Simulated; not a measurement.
1T (CdI2-type) PtS₂, treated with PBE0-D3(BJ) (PAW).

The cell is the one relaxed with PBE-D3(BJ): a = 3.5836 Å, b = 3.5836 Å, c = 4.6560 Å, α = 90.00°, β = 90.00°, γ = 120.00°.

Estimate the interlayer binding energy that the calculation returns.


* **interlayer binding energy**: 39.0 meV/Å²


Spin–orbit coupling is not included.

Static lattice: no zero-point or thermal effects.
